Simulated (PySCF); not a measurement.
## The first ionisation energy along group 16

Calculated with PySCF 2.14 from differences of total energies of unrestricted determinants, without spin-orbit coupling. Values in eV. The last column holds reference values (NIST; (s) semi-empirical, (t) theoretical, else measured). Unmarked ones compare directly (S terms, centres of terms, or small fine structure); those marked * lie between the lowest fine-structure levels and include a spin-orbit shift.

| element | configurations | LDA | PBE0 | r2SCAN | SCS-MP2 (valence and next inner shell) | CCSD (valence) | CCSD(T) (valence) | reference |
| --- | --- | --- | --- | --- | --- | --- | --- | --- |
| O (x2c-TZVPPall with one added diffuse shell each of s, p, d type, spin-free X2C) | [He] 2s2 2p4 → [He] 2s2 2p3 | 13.973 | 13.829 | 13.689 | 13.374 | 13.315 | 13.356 | 13.608 |
| S (x2c-TZVPPall with one added diffuse shell each of s, p, d type, spin-free X2C) | [Ne] 3s2 3p4 → [Ne] 3s2 3p3 | 10.558 | 10.393 | 10.368 | 10.034 | 10.066 | 10.102 | 10.336 |
| Se (x2c-TZVPPall with one added diffuse shell each of s, p, d type, spin-free X2C) | [Ar] 3d10 4s2 4p4 → [Ar] 3d10 4s2 4p3 | 9.891 | 9.626 | 9.682 | 9.316 | 9.331 | 9.361 | 9.635 |
| Te (x2c-TZVPPall with one added diffuse shell each of s, p, d, f type, spin-free X2C) | [Kr] 4d10 5s2 5p4 → [Kr] 4d10 5s2 5p3 | 9.042 | 8.755 | 8.791 | 8.457 | 8.490 | 8.519 | 8.749 |
| Po (x2c-TZVPPall with one added diffuse shell each of s, p, d, f type, spin-free X2C) | [Xe] 4f14 5d10 6s2 6p4 → [Xe] 4f14 5d10 6s2 6p3 | 8.650 | 8.317 | 8.291 | 8.030 | 8.041 | 8.071 | 8.418 * |

Q: Which of these methods has the smallest mean absolute error against the measured values here?

A: r2SCAN, with 0.051 eV.

```tsv
method	elements	mean error (eV)	mean absolute error (eV)	largest error (eV)
LDA	4	0.284	0.284	0.364
PBE0	4	0.069	0.073	0.221
r2SCAN	4	0.051	0.051	0.081
SCS-MP2 (valence and next inner shell)	4	-0.287	0.287	-0.320
CCSD (valence)	4	-0.282	0.282	-0.304
CCSD(T) (valence)	4	-0.247	0.247	-0.274
```

For Po a determinant mixes LS terms or the coupling is close to jj, so these rows are model values.

Errors include the incompleteness of the basis and the frozen core.

"Valence" correlates the outer s and p shells and, in groups 3 to 12 and the f block, the outer d or f shell, open or full, or the next shell where the ion has no valence electron left; the wider scheme adds the next inner shell.
